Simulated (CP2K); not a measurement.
# H2S (hydrogen sulfide): HF/STO-3G

Aim: the energy change on altering one bond length of H2S (hydrogen sulfide) at HF/STO-3G, from 2 runs. 

The calculation is run with CP2K 2026.2.

5 further runs of the same task are left out: 4 that didn't finish, 1 set aside as unsound or not needed.

## 1. Starting point

H2S: 3 atoms, total charge 0, spin state singlet. As SMILES, `S`. The shape is that of a PBE0-D4/def2-TZVP optimisation.

Bond lengths: S1–H2 1.341 Å, S1–H3 1.341 Å. Angles: H2–S1–H3 92.3°.

## 2. A single-point energy at HF/STO-3G

File job.inp:

```
&GLOBAL
    PROJECT job
    RUN_TYPE ENERGY
    PRINT_LEVEL MEDIUM
&END GLOBAL

&FORCE_EVAL
    METHOD QS
    &DFT
        BASIS_SET_FILE_NAME ./sto_3g.basis
        POTENTIAL_FILE_NAME POTENTIAL
        &QS
            METHOD GAPW
            EPS_DEFAULT 1.0E-10
        &END QS
        &MGRID
            CUTOFF 280
            REL_CUTOFF 50
            NGRIDS 4
        &END MGRID
        &POISSON
            PERIODIC NONE
            POISSON_SOLVER MULTIPOLE
        &END POISSON
        &SCF
            SCF_GUESS ATOMIC
            EPS_SCF 1.0E-07
            MAX_SCF 150
            ADDED_MOS 5
            &DIAGONALIZATION
                ALGORITHM STANDARD
            &END DIAGONALIZATION
            &MIXING
                METHOD DIRECT_P_MIXING
                ALPHA 0.4
            &END MIXING
        &END SCF
        &XC
            &XC_FUNCTIONAL NONE
            &END XC_FUNCTIONAL
            &HF
                FRACTION 1
                &SCREENING
                    EPS_SCHWARZ 1.0E-10
                &END SCREENING
                &MEMORY
                    MAX_MEMORY 1050
                &END MEMORY
            &END HF
        &END XC
        &PRINT
            &MOMENTS
                PERIODIC F
                REFERENCE COM
                MAX_MOMENT 1
            &END MOMENTS
            &MO ON
                ENERGIES T
                OCCUPATION_NUMBERS T
                NDIGITS 6
                &EACH
                    QS_SCF 0
                &END EACH
                ADD_LAST NUMERIC
            &END MO
            &LOWDIN ON
            &END LOWDIN
            &HIRSHFELD OFF
            &END HIRSHFELD
            &MO_MOLDEN ON
                NDIGITS 8
            &END MO_MOLDEN
        &END PRINT
    &END DFT
    &SUBSYS
        &CELL
            ABC 8.1 8.7 7.7
            PERIODIC NONE
        &END CELL
        &COORD
            S      0.495500    -0.280600     0.243900
            H      0.097900     0.997700     0.162400
            H     -0.593400    -0.717100    -0.406300
        &END COORD
        &TOPOLOGY
            &CENTER_COORDINATES
            &END CENTER_COORDINATES
        &END TOPOLOGY
        &KIND S
            BASIS_SET STO-3G
            POTENTIAL ALL
            LEBEDEV_GRID 194
            RADIAL_GRID 100
        &END KIND
        &KIND H
            BASIS_SET STO-3G
            POTENTIAL ALL
            LEBEDEV_GRID 194
            RADIAL_GRID 100
        &END KIND
    &END SUBSYS
&END FORCE_EVAL
```

On the command line:

```console
$ OMP_NUM_THREADS=1 cp2k.psmp -i job.inp > job.out 2>&1
```

What it wrote:

```text
CP2K| version string:                                       CP2K version 2026.2
[...]
 GLOBAL| Method name                                                        CP2K
[...]
 GLOBAL| Run type                                                         ENERGY
[...]
 *** WARNING in qs_environment.F:2210 :: More added MOs requested than     ***
 *** available. The full set of unoccupied MOs will be used. Use           ***
 *** 'ADDED_MOS -1' to always use all available MOs and to get rid of this ***
[...]
 DFT| Spin restricted Kohn-Sham (RKS) calculation                            RKS
 DFT| Multiplicity                                                             1
[...]
 DFT| Charge                                                                   0
[...]
 QS| Method:                                                                GAPW
[...]
 QS| Density cutoff [a.u.]:                                                140.0
[...]
 QS| Relative density cutoff [a.u.]:                                        25.0
[...]
                             - Atoms:                                          3
[...]
                             - Spherical basis functions:                     11
[...]
 Number of electrons:                                                         18
[...]
     1 P_Mix/Diag. 0.40E+00    0.3     0.68769838      -393.9136897710 -3.94E+02
[...]
    13 DIIS/Diag.  0.20E-07    0.1     0.00000005      -394.3121053226 -5.12E-13
  *** SCF run converged in    13 steps ***
[...]
  Overlap energy of the core charge distribution:               0.00000064154577
  Self energy of the core charge distribution:               -174.76444004657884
  Core Hamiltonian energy:                                   -221.53199726690104
  Hartree energy:                                              41.10260207335913
  Exchange-correlation energy:                                  0.00000000000000
  Hartree-Fock Exchange energy:                               -25.91937385961616
[...]
                     Mulliken Population Analysis
 #  Atom  Element  Kind  Atomic population                           Net charge
       1     S        1         15.926248                              0.073752
       2     H        2          1.037065                             -0.037065
       3     H        2          1.036687                             -0.036687
 # Total charge                             18.000000                 -0.000000
[...]
  Dipole moment [Debye]
    X= -0.8088974E+00 Y=  0.4564862E+00 Z= -0.3984620E+00  Total=      1.0106764
 ENERGY| Total FORCE_EVAL ( QS ) energy [hartree]           -394.312105322618493
[...]
```

Wall time 2.4 s (1 thread of Arm Neoverse V1, shared host); peak memory 0.34 GiB.

## 3. The distorted shape

File mol.inp:

```
&GLOBAL
   PROJECT mol
   RUN_TYPE ENERGY
   PRINT_LEVEL MEDIUM
&END GLOBAL

&FORCE_EVAL
   METHOD Quickstep
   &DFT
      BASIS_SET_FILE_NAME ./sto_3g.basis
      POTENTIAL_FILE_NAME POTENTIAL
      &QS
         METHOD GAPW
         EPS_DEFAULT 1.0E-10
      &END QS
      &MGRID
         CUTOFF 280
         REL_CUTOFF 50
         NGRIDS 4
      &END MGRID
      # cluster boundary conditions
      &POISSON
         PERIODIC NONE
         POISSON_SOLVER MULTIPOLE
      &END POISSON
      &SCF
         SCF_GUESS ATOMIC
         EPS_SCF 1.0E-07
         MAX_SCF 150
         ADDED_MOS 3
         &DIAGONALIZATION
            ALGORITHM STANDARD
         &END DIAGONALIZATION
         &MIXING
            METHOD DIRECT_P_MIXING
            ALPHA 0.4
         &END MIXING
      &END SCF
      # exchange and correlation
      &XC
         &XC_FUNCTIONAL NONE
         &END XC_FUNCTIONAL
         &HF
            FRACTION 1
            &SCREENING
               EPS_SCHWARZ 1.0E-10
            &END SCREENING
            &MEMORY
               MAX_MEMORY 1050
            &END MEMORY
         &END HF
      &END XC
      &PRINT
         &MOMENTS
            PERIODIC F
            REFERENCE COM
            MAX_MOMENT 1
         &END MOMENTS
         &MO ON
            ENERGIES T
            OCCUPATION_NUMBERS T
            NDIGITS 6
            &EACH
               QS_SCF 0
            &END EACH
            ADD_LAST NUMERIC
         &END MO
         &LOWDIN ON
         &END LOWDIN
         &HIRSHFELD OFF
         &END HIRSHFELD
      &END PRINT
   &END DFT
   &SUBSYS
      # box in angstrom
      &CELL
         ABC 8.4 8.8 7.8
         PERIODIC NONE
      &END CELL
      &COORD
         UNIT bohr
         S      1.5536043    -0.2828259     0.8294726
         H      0.8022492     2.1328110     0.6754599
         H     -1.1213635    -1.3551226    -0.7677957
      &END COORD
      &TOPOLOGY
         &CENTER_COORDINATES
         &END CENTER_COORDINATES
      &END TOPOLOGY
      &KIND S
         BASIS_SET STO-3G
         POTENTIAL ALL
         LEBEDEV_GRID 194
         RADIAL_GRID 100
      &END KIND
      &KIND H
         BASIS_SET STO-3G
         POTENTIAL ALL
         LEBEDEV_GRID 194
         RADIAL_GRID 100
      &END KIND
   &END SUBSYS
&END FORCE_EVAL
```

On the command line:

```console
$ OMP_NUM_THREADS=1 cp2k.psmp mol.inp > mol.out
```

What it wrote:

```text
CP2K| version string:                                       CP2K version 2026.2
[...]
 GLOBAL| Method name                                                        CP2K
[...]
 GLOBAL| Run type                                                         ENERGY
[...]
 *** WARNING in qs_environment.F:2210 :: More added MOs requested than     ***
 *** available. The full set of unoccupied MOs will be used. Use           ***
 *** 'ADDED_MOS -1' to always use all available MOs and to get rid of this ***
[...]
 DFT| Spin restricted Kohn-Sham (RKS) calculation                            RKS
 DFT| Multiplicity                                                             1
[...]
 DFT| Charge                                                                   0
[...]
 QS| Method:                                                                GAPW
[...]
 QS| Density cutoff [a.u.]:                                                140.0
[...]
 QS| Relative density cutoff [a.u.]:                                        25.0
[...]
                             - Atoms:                                          3
[...]
                             - Spherical basis functions:                     11
[...]
 Number of electrons:                                                         18
[...]
     1 P_Mix/Diag. 0.40E+00    0.3     0.68754649      -393.7033370198 -3.94E+02
[...]
    14 DIIS/Diag.  0.33E-07    0.1     0.00000002      -394.2403086311 -3.98E-13
  *** SCF run converged in    14 steps ***
[...]
  Overlap energy of the core charge distribution:               0.00000032108519
  Self energy of the core charge distribution:               -174.76444004657884
  Core Hamiltonian energy:                                   -221.59598056681926
  Hartree energy:                                              41.15373930276601
  Exchange-correlation energy:                                  0.00000000000000
  Hartree-Fock Exchange energy:                               -25.83960269073005
[...]
                     Mulliken Population Analysis
 #  Atom  Element  Kind  Atomic population                           Net charge
       1     S        1         15.910174                              0.089826
       2     H        2          1.041096                             -0.041096
       3     H        2          1.048730                             -0.048730
 # Total charge                             18.000000                  0.000000
[...]
  Dipole moment [Debye]
    X= -0.5565526E+00 Y=  0.5638441E+00 Z= -0.2471106E+00  Total=      0.8299003
 ENERGY| Total FORCE_EVAL ( QS ) energy [hartree]           -394.240308631130176
[...]
```

Wall time 2.7 s (1 thread of Arm Neoverse V1, shared host); peak memory 0.36 GiB.

## 4. Summary of results

At HF/STO-3G:

```
                                                         quantity          value
                                        first shape: total energy  -394.31211 Eh
                                       first shape: dipole moment         1.01 D
                                         first shape: HOMO energy       -7.55 eV
                                         first shape: LUMO energy       12.66 eV
                                       first shape: HOMO–LUMO gap       20.21 eV
                                    distorted shape: total energy  -394.24031 Eh
                                   distorted shape: dipole moment         0.83 D
                                     distorted shape: HOMO energy       -7.47 eV
                                     distorted shape: LUMO energy        7.72 eV
                                   distorted shape: HOMO–LUMO gap       15.19 eV
energy change with the S1–H3 bond stretched from 1.341 to 1.744 Å       1.954 eV
```

What this shows: With the S1–H3 bond stretched from 1.341 to 1.744 Å the energy rises by 1.95 eV (45 kcal/mol). The first shape isn't relaxed at this level, so the change isn't measured from a minimum. The minimal basis adds a large error of its own.
